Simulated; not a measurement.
Consider the isomerisation: furan → `C=C1C=C1O`.

Calculated with an electronic-structure code (gas phase, PBE0-D4/def2-TZVP geometries, no zero-point term in ΔE). CBS: MP2 limit from def2 TZ/QZ plus the TZ coupled-cluster correction, frozen cores. Functionals use def2-TZVPP. HSE06 is defined as in plane-wave codes. One conformer a species, not always the lowest.

`c1ccoc1`:

Z-matrix (Å, degrees):
```
C
C 1 1.353
C 1 1.427 2 106.0
H 1 1.078 2 126.5 3 180.0
O 2 1.351 1 110.5 3 0.0
H 2 1.077 1 133.4 3 -180.0
C 3 1.353 1 106.0 2 -0.0
H 3 1.078 1 127.6 2 180.0
H 7 1.077 3 133.4 1 -180.0
```

`C=C1C=C1O`:

```xyz
9

C    -1.414   -0.836   -0.090
C    -0.261   -0.196   -0.256
C     0.832    0.295   -1.067
C     0.856    0.536    0.224
O     1.501    1.086    1.232
H    -1.863   -0.924    0.890
H    -1.929   -1.282   -0.931
H     1.276    0.381   -2.044
H     1.003    0.939    2.043
```

```csv
level,ΔE (kJ/mol)
revPBE-D4,232.8
PBE-QIDH,249.3
PBE,231.0
PBE0,237.1
HSE06,237.4
CAM-B3LYP,244.7
MP2/def2-SVP,262.4
HF/CBS(def2),231.9
```

(1) What does CCSD(T)/CBS give? (Best estimate.)

Largest T1 diagnostic among the species: 0.013.

Results:

(1) The calculation gave: +249.1 kJ/mol. The listed levels differ from it by -16.3, 0.2, -18.1, -12.0, -11.7, -4.4, 13.3, -17.2 kJ/mol.

At CCSD(T), def2-SVP lies +8.8 kJ/mol from the extrapolated value and def2-TZVPP +1.9 kJ/mol. The D4 term adds +3.2 kJ/mol with B3LYP and +1.4 kJ/mol with PBE0; it sums over pairs of atoms, weighted by their polarisabilities, and B3LYP, whose exchange is more repulsive, gets the larger term.

B3LYP here is the variant with VWN-RPA as its local correlation; programs differ in this.

CCSD(T)/CBS has its own doubt, a few kJ/mol and more with outer-core shells, so smaller differences from it don't rank the levels.

Wall times of runs on species here (9 atoms): revPBE-D4/def2-TZVPP single point (2 runs), 2.1 to 4.6 s each; PBE0-D4/def2-TZVPP single point (2 runs), 2.4 to 6 s each; PBE-D4/def2-TZVPP single point (2 runs), 2.6 to 6 s each; PBE0-D4/def2-TZVP relaxation (2 runs), 21 to 40 s each; CCSD(T)/def2-TZVPP single point (2 runs), 92 s to 2.3 min each; PBE0-D4/def2-TZVP vibrational analysis (2 runs), 1.9 to 4.6 min each. They ran on 2 threads of Arm Neoverse V2 (where recorded). Some hosts were shared, so the times are rough. The program was a development build.
